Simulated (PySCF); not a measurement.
**Two-photon absorption: `C#Cc1cc1=O`, C5H2O**

Molfile (atoms numbered from 1):
```
C5H2O
     RDKit          3D

  8  8  0  0  0  0  0  0  0  0999 V2000
    2.3595    0.0813    0.1868 C   0  0  0  0  0  0  0  0  0  0  0  0
    1.1612    0.0767    0.0482 C   0  0  0  0  0  0  0  0  0  0  0  0
   -0.2076    0.0073   -0.0351 C   0  0  0  0  0  0  0  0  0  0  0  0
   -1.3509    0.4075   -0.6561 C   0  0  0  0  0  0  0  0  0  0  0  0
   -1.4942   -0.4992    0.4177 C   0  0  0  0  0  0  0  0  0  0  0  0
   -2.1188   -1.1834    1.1651 O   0  0  0  0  0  0  0  0  0  0  0  0
    3.4035    0.1026    0.2871 H   0  0  0  0  0  0  0  0  0  0  0  0
   -1.7437    1.0166   -1.4383 H   0  0  0  0  0  0  0  0  0  0  0  0
  1  2  3  0
  2  3  1  0
  3  4  2  0
  4  5  1  0
  5  6  2  0
  5  3  1  0
  1  7  1  0
  4  8  1  0
M  END
```

Computed with TDDFT CAM-B3LYP/def2-SVPD excited states, vertical, gas phase (PySCF 2.14.0). Geometry: GFN2-xTB.

How strongly do the lowest singlets absorb one photon, and two photons of half the energy?

δ for parallel linear polarisation; σ at the peak of a Lorentzian of half width 0.1 eV, single beam; Ω is circular over linear.
| state | E (eV) | f | photon λ (nm) | δ (au) | σ (GM) | Ω | main |
| --- | --- | --- | --- | --- | --- | --- | --- |
| S1 | 3.60 | 0.000 | 688 | 0.46 | 0.00 | 1.50 | HOMO→LUMO 0.95 |
| S2 | 5.17 | 0.000 | 480 | 0.75 | 0.01 | 1.50 | HOMO−2→LUMO 0.92 |
| S3 | 5.23 | 0.112 | 474 | 7.37 | 0.07 | 0.57 | HOMO−1→LUMO 0.76, HOMO→LUMO+1 0.12 |
| S4 | 5.60 | 0.000 | 443 | <0.1 | 0.00 | – | HOMO→LUMO+3 0.88 |
| S5 | 6.54 | 0.000 | 379 | 0.72 | 0.01 | 1.50 | HOMO−1→LUMO+1 0.66, HOMO−1→LUMO+2 0.15 |

Among these, the strongest one-photon state is S3, the strongest two-photon state S3, with a dipole change of 1.2 D (relaxed, norm of the difference vector).

Run time: the PySCF run behind this (8 atoms in its input) took 14 s on one thread of Arm Neoverse V1. The host was shared, so the time is rough.
